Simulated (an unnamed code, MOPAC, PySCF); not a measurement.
Dimer: HCl (SMILES Cl) (first 2 atoms) with H2S (SMILES S); geometry from B3LYP-D3(BJ)/def2-TZVP, rigid monomers moved along the line of their centres of mass till H2···S3 is 2.75 Å.
(charge 0, multiplicity 1):
```xyz
5

Cl     0.5536     0.1862    -0.6266
H      0.4726     0.3489     0.6605
S      0.2526     0.4474     3.3957
H     -0.8786    -0.2769     3.3729
H      1.0226    -0.6440     3.5390
```

Counterpoise-corrected where a basis set is named; no monomer relaxation. Rows marked so take none.

Rows in 3-21G carry no dispersion term and start afresh at each structure. The state that PM3 reach isn't checked.

Codes used: unnamed code; MOPAC for PM3 (differences of heats of formation); PySCF for 3-21G rows. Each number belongs to the level named beside it.

Question: One of these levels gives -10.8 kJ/mol for the interaction energy. Name it.
A. wB97M-V/def2-TZVPPD
B. HF/aug-cc-pV(T+d)Z
C. B3LYP/3-21G (no counterpoise)
D. PM3

Answer: D, PM3. The others give -6.7 (HF/aug-cc-pV(T+d)Z), -18.7 (B3LYP/3-21G (no counterpoise)), -12.9 (wB97M-V/def2-TZVPPD)
